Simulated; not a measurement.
Input file:

```yaml
crystal:
  periodic: [false, false, false]
  atoms:
    - {symbol: Ti, position_ang: [0.000000, -0.139457, 1.461137]}
    - {symbol: O, position_ang: [0.000000, -0.241665, -0.367054]}
    - {symbol: H, position_ang: [0.000000, 0.381123, -1.094084]}
basis:
  gaussian: {orbitals: def2-SVP}
total_charge: 1
magnetization: {spin_polarized: false, initial_magnetization: 4}
correlation: {method: ccsdt_q, electrons: outside_noble_gas}
```

```sh
$ dft run in.yaml --threads 1 --pin off --events-out ev --progress --plain --max-ram 2393MiB
```

**Question.** Roughly how long does this take on 1 thread of Arm Neoverse V1, shared host, and how much host memory?

**Answer.** 3.4 min wall and 0.39 GiB.

```
929 factors; integrals over basis functions are off by at most 1.8e-7 eV
mean field evaluation 1: about -25122.9590 eV, gradient 3.5e1 eV
mean field evaluation 2: about -25123.0666 eV, gradient 3.5e1 eV
mean field evaluation 4: about -25126.1909 eV, gradient 2.1e0 eV
mean field evaluation 8: about -25126.2435 eV, gradient 5.2e-1 eV
mean field evaluation 16: about -25126.8225 eV, gradient 8.1e-2 eV
mean field evaluation 32: about -25125.5162 eV, gradient 4.9e0 eV
mean field evaluation 64: about -25126.2177 eV, gradient 2.0e-2 eV
mean field evaluation 96: about -25126.8212 eV, gradient 8.1e-1 eV
mean field evaluation 128: about -25126.6866 eV, gradient 5.5e-5 eV
mean field evaluation 160: about -25126.7939 eV, gradient 4.2e0 eV
...
mean field -25126.82281869 eV, -923.3937070148 hartree, gradient 1.3e-6 eV, S^2 6.000000; 47 other end points of the search recorded, 0 dependent functions left out
...
determinant -25126.82281869 eV, -923.3937070148 hartree, with singles and doubles -25131.90352612 eV, -923.5804195690 hartree
determinant -25126.81328893 eV, -923.3933568025 hartree, with singles and doubles -25131.89324849 eV, -923.5800418730 hartree
determinant -25126.70619801 eV, -923.3894212837 hartree, with singles and doubles -25131.79289676 eV, -923.5763540150 hartree
determinant -25126.70160047 eV, -923.3892523273 hartree, with singles and doubles -25131.78844425 eV, -923.5761903880 hartree
determinant -25126.68664824 eV, -923.3887028429 hartree, with singles and doubles -25131.77658085 eV, -923.5757544162 hartree
determinant -25126.67530177 eV, -923.3882858679 hartree, with singles and doubles -25131.76636237 eV, -923.5753788940 hartree
determinant -25126.65433979 eV, -923.3875155291 hartree, with singles and doubles -25131.75704812 eV, -923.5750366018 hartree
determinant -25126.60906387 eV, -923.3858516699 hartree, with singles and doubles -25131.78913754 eV, -923.5762158661 hartree
determinant -25126.60695532 eV, -923.3857741820 hartree, with singles and doubles -25131.77823805 eV, -923.5758153171 hartree
determinant -25126.55176539 eV, -923.3837459897 hartree, with singles and doubles -25131.73874012 eV, -923.5743637949 hartree
determinant -25126.45595593 eV, -923.3802250570 hartree, with singles and doubles -25131.53838880 eV, -923.5670010198 hartree
determinant -25126.36606904 eV, -923.3769217747 hartree, with singles and doubles -25131.54906403 eV, -923.5673933273 hartree
determinant -25126.21767014 eV, -923.3714682158 hartree, with singles and doubles -25131.39200642 eV, -923.5616215667 hartree
determinant -25126.16588546 eV, -923.3695651638 hartree, with singles and doubles -25131.52551929 eV, -923.5665280740 hartree
determinant -25126.10881703 eV, -923.3674679378 hartree, with singles and doubles -25131.39359889 eV, -923.5616800889 hartree
determinant -25126.10022810 eV, -923.3671523001 hartree, with singles and doubles -25131.27060691 eV, -923.5571602169 hartree
determinant -25126.02973485 eV, -923.3645617212 hartree, with singles and doubles -25131.29231761 eV, -923.5579580705 hartree
determinant -25126.01306011 eV, -923.3639489356 hartree, with singles and doubles -25131.39173008 eV, -923.5616114111 hartree
determinant -25125.99373402 eV, -923.3632387152 hartree, with singles and doubles -25131.31022662 eV, -923.5586162144 hartree
determinant -25125.84627066 eV, -923.3578195366 hartree, with singles and doubles -25130.77439563 eV, -923.5389247886 hartree
determinant -25125.84456518 eV, -923.3577568611 hartree, with singles and doubles -25130.77578474 eV, -923.5389758376 hartree
determinant -25125.81927306 eV, -923.3568273930 hartree, with singles and doubles -25131.06899575 eV, -923.5497511433 hartree
determinant -25125.73469864 eV, -923.3537193402 hartree, with singles and doubles -25130.67370715 eV, -923.5352245554 hartree
determinant -25125.73377789 eV, -923.3536855034 hartree, with singles and doubles -25130.67222874 eV, -923.5351702249 hartree
determinant -25125.69890531 eV, -923.3524039598 hartree, with singles and doubles -25130.92704261 eV, -923.5445344618 hartree
determinant -25125.68931072 eV, -923.3520513650 hartree, with singles and doubles -25130.93949028 eV, -923.5449919051 hartree
determinant -25125.63628212 eV, -923.3501026001 hartree, with singles and doubles -25130.86125294 eV, -923.5421167360 hartree
determinant -25125.27527862 eV, -923.3368359660 hartree, with singles and doubles -25130.57336303 eV, -923.5315369768 hartree
determinant -25126.82281869 eV, -923.3937070148 hartree, with singles and doubles -25131.91403775 eV, -923.5808058642 hartree
determinant -25126.81328893 eV, -923.3933568025 hartree, with singles and doubles -25131.90393792 eV, -923.5804347023 hartree
determinant -25126.70619801 eV, -923.3894212837 hartree, with singles and doubles -25131.83993896 eV, -923.5780827839 hartree
determinant -25126.70160047 eV, -923.3892523273 hartree, with singles and doubles -25131.83753653 eV, -923.5779944962 hartree
determinant -25126.68664824 eV, -923.3887028429 hartree, with singles and doubles -25131.79227572 eV, -923.5763311919 hartree
determinant -25126.67530177 eV, -923.3882858679 hartree, with singles and doubles -25131.78397016 eV, -923.5760259682 hartree
determinant -25126.65433979 eV, -923.3875155291 hartree, with singles and doubles -25131.79020605 eV, -923.5762551332 hartree
determinant -25126.60906387 eV, -923.3858516699 hartree, with singles and doubles -25131.83759475 eV, -923.5779966357 hartree
determinant -25126.60695532 eV, -923.3857741820 hartree, with singles and doubles -25131.83109986 eV, -923.5777579529 hartree
determinant -25126.55176539 eV, -923.3837459897 hartree, with singles and doubles -25131.77765127 eV, -923.5757937535 hartree
determinant -25126.45595593 eV, -923.3802250570 hartree, with no singles and doubles
determinant -25126.36606904 eV, -923.3769217747 hartree, with singles and doubles -25131.61106896 eV, -923.5696719665 hartree
determinant -25126.21767014 eV, -923.3714682158 hartree, with singles and doubles -25131.53480096 eV, -923.5668691690 hartree
determinant -25126.16588546 eV, -923.3695651638 hartree, with singles and doubles -25131.63996309 eV, -923.5707338060 hartree
determinant -25126.10881703 eV, -923.3674679378 hartree, with singles and doubles -25131.49565695 eV, -923.5654306533 hartree
determinant -25126.01306011 eV, -923.3639489356 hartree, with singles and doubles -25131.49377247 eV, -923.5653613999 hartree
...
10 core orbitals not correlated: weight in the atoms' cores, before any rotation towards them, 0.978 or more for the frozen orbitals, at most 0.018 for the correlated occupied ones
reference -25126.82281869 eV, -923.3937070148 hartree; 7, 3 occupied and 33, 37 virtual orbitals, 929 factors
second order -4.47579726 eV of doubles, -0.07336556 eV of singles
...
cycle  94  -5.19612012 eV  change   -6.3e-6 eV  update   2.9e-6
cycle  95  -5.19612356 eV  change   -3.4e-6 eV  update   2.3e-6
cycle  96  -5.19612555 eV  change   -2.0e-6 eV  update   2.1e-6
cycle  97  -5.19612921 eV  change   -3.7e-6 eV  update   1.9e-6
cycle  98  -5.19613111 eV  change   -1.9e-6 eV  update   1.6e-6
cycle  99  -5.19613144 eV  change   -3.3e-7 eV  update   1.2e-6
cycle 100  -5.19613259 eV  change   -1.2e-6 eV  update   8.8e-7
cycle 101  -5.19613315 eV  change   -5.5e-7 eV  update   7.0e-7
cycle 102  -5.19613405 eV  change   -9.0e-7 eV  update   6.0e-7
cycle 103  -5.19613463 eV  change   -5.8e-7 eV  update   4.3e-7
perturbative correction -0.00847359 eV, -0.0003113985 hartree
Total energy: -25132.02742691 eV, -923.5849728389 hartree
```
